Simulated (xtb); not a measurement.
xtb input (GFN1-xTB):

```bash
xtb mol.xyz --gfn 1 --sp --chrg 1 --uhf 0
```
mol.xyz:
```
6

O     -1.05297413    -0.43952894    -0.11430900
C     -0.11857439     0.41430461    -0.04480592
O      1.11882114     0.20945632     0.13919073
H     -0.82585003    -1.38653763    -0.01792145
H     -0.41632733     1.45466772    -0.15731837
H      1.42684761    -0.71337678     0.24502150
```

End of the output:

```
         :::::::::::::::::::::::::::::::::::::::::::::::::::::
         ::                     SUMMARY                     ::
         :::::::::::::::::::::::::::::::::::::::::::::::::::::
         :: total energy             -12.612657696594 Eh    ::
         :: gradient norm              0.034244788064 Eh/a0 ::
         :: HOMO-LUMO gap              6.535951166728 eV    ::
         ::.................................................::
         :: SCC energy               -12.710181256067 Eh    ::
         :: -> electrostatic           0.196156081679 Eh    ::
         :: repulsion energy           0.098428565590 Eh    ::
         :: dispersion energy         -0.000905006117 Eh    ::
         :: halogen bond corr.         0.000000000000 Eh    ::
         :: add. restraining           0.000000000000 Eh    ::
         :: total charge               1.000000000000 e     ::
         :::::::::::::::::::::::::::::::::::::::::::::::::::::

           -------------------------------------------------
          |                Property Printout                |
           -------------------------------------------------

    * Orbital Energies and Occupations

         #    Occupation            Energy/Eh            Energy/eV
      -------------------------------------------------------------
         1        2.0000           -1.1387083             -30.9858
         2        2.0000           -1.1359339             -30.9103
         3        2.0000           -1.0153150             -27.6281
         4        2.0000           -0.9789745             -26.6393
         5        2.0000           -0.9527598             -25.9259
         6        2.0000           -0.9431177             -25.6635
         7        2.0000           -0.8633402             -23.4927
         8        2.0000           -0.8588807             -23.3713
         9        2.0000           -0.8278774             -22.5277 (HOMO)
        10                         -0.5876857             -15.9917 (LUMO)
        11                         -0.4189576             -11.4004
        12                         -0.3714535             -10.1078
        13                         -0.3645382              -9.9196
        14                         -0.0499787              -1.3600
        15                         -0.0162847              -0.4431
        16                          0.0054819               0.1492
        17                          0.1559769               4.2443
Note: The following floating-point exceptions are signalling: IEEE_DENORMAL
normal termination of xtb
        18                          0.2875409               7.8244
      -------------------------------------------------------------
                  HL-Gap            0.2401918 Eh            6.5360 eV
             Fermi-level           -0.7077816 Eh          -19.2597 eV

  Mulliken/CM5 charges         n(s)   n(p)   n(d)
     1O    -0.36273 -0.57028   1.665  4.697  0.000
     2C     0.63257  0.63608   0.984  2.384  0.000
     3O    -0.36273 -0.57028   1.665  4.697  0.000
     4H     0.45328  0.62228   0.547  0.000  0.000
     5H     0.18632  0.25992   0.814  0.000  0.000
     6H     0.45328  0.62228   0.547  0.000  0.000

Wiberg/Mayer (AO) data.
largest (>0.10) Wiberg bond orders for each atom

 ---------------------------------------------------------------------------
     #   Z sym  total        # sym  WBO       # sym  WBO       # sym  WBO
 ---------------------------------------------------------------------------
     1   8 O    2.316 --     2 C    1.398     4 H    0.775     3 O    0.131
     2   6 C    3.710 --     1 O    1.398     3 O    1.398     5 H    0.915
     3   8 O    2.316 --     2 C    1.398     6 H    0.775     1 O    0.131
     4   1 H    0.798 --     1 O    0.775
     5   1 H    0.969 --     2 C    0.915
     6   1 H    0.798 --     3 O    0.775
 ---------------------------------------------------------------------------

Topologies differ in total number of bonds
Writing topology from bond orders to xtbtopo.mol

 dipole moment from electron density (au)
     X       Y       Z
   0.3038  -1.0615   0.1148  total (Debye):    2.822

           -------------------------------------------------
          | TOTAL ENERGY              -12.612657696594 Eh   |
          | GRADIENT NORM               0.034244788064 Eh/α |
          | HOMO-LUMO GAP               6.535951166728 eV   |
           -------------------------------------------------

------------------------------------------------------------------------
------------------------------------------------------------------------
 total:
 SCF:
```
